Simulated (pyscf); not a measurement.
This saddle point was located with ωB97X-D3(BJ)/def2-SVP in PySCF.

```xyz
7

O     -0.7915    -0.0577     1.1894
B     -1.0805     0.1775    -0.1063
Cl    -0.3244    -1.2992    -1.3829
Cl    -2.7134     0.6322    -0.5834
H      0.1138    -0.3345     1.3659
F     -0.0173     1.1155    -0.8224
H      0.2030     0.1795    -1.4308
```
Charge 0, spin multiplicity 1.

Surface: singlet, charge 0. Lowest wavenumbers (cm⁻¹): 885i, 170, 266, 321, 357.

Question: Which two sides does it connect, and which bonds change?

Answer: HO–B(Cl)–Cl + hydrogen fluoride (HF) ⇌ HO–B(F)–Cl + hydrogen chloride (HCl), a four-centre exchange read from left to right: B–Cl, F–H broken and B–F, Cl–H formed. At CCSD(T)/def2-TZVPP + ΔMP2(QZVPP) it lies +0.95 eV from the left side and +1.52 eV from the right (each side as separated species at their lowest minima found). One saddle was located; it need not be the lowest between these sides. The CCSD(T) − MP2 part came from the unnamed code, without density fitting, on the same reference.
